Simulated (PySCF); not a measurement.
Molecule: `C=S`, CH₂S.

Atom-mapped SMILES (the numbers label the heavy atoms): `[CH2:1]=[S:2]`; H(Xn) means a hydrogen on atom n.

Spin–spin couplings on one PBE0-D3(BJ)/def2-SVP geometry, PySCF, gas phase, non-relativistic, equivalent pairs averaged; isotopes 13C, 1H, 33S; functional B3LYP.

Question: How do the couplings (Hz) change with the basis set? Times are CPU seconds on shared hosts with different chips, so compare them loosely. Far from the basis limit: pcJ-0, 6-31G*, def2-TZVP, cc-pVTZ.

Answer: 
```tsv
basis set	functions	1J(C1,H(C1))	1J(C1,S2)	2J(H(C1),H(C1))	2J(S2,H(C1))	core-s
pcJ-0	36	150.5	-70.1	7.4	-3.2	0.8
6-31G*	36	175.9	-21.3	6.9	-2.9	0.8
pcJ-1	78	180.6	-38.3	10.3	-1.3	1.7
def2-TZVP	80	170.7	-34.5	8.9	-2.0	1.7
cc-pVTZ	92	164.2	-36.2	9.9	-1.1	1.9
pcJ-2	153	180.7	-40.6	10.5	-0.8	3.8
aug-cc-pVTZ-J	154	182.7	-40.8	10.2	-0.8	3.9
```

The Fermi-contact term samples the wavefunction at the nucleus, which is why sets with added tight s functions (names with J) are made for couplings.

Hardware for the timed runs behind this: one thread of Arm Neoverse V1 (where recorded). Some machines were shared with other jobs.
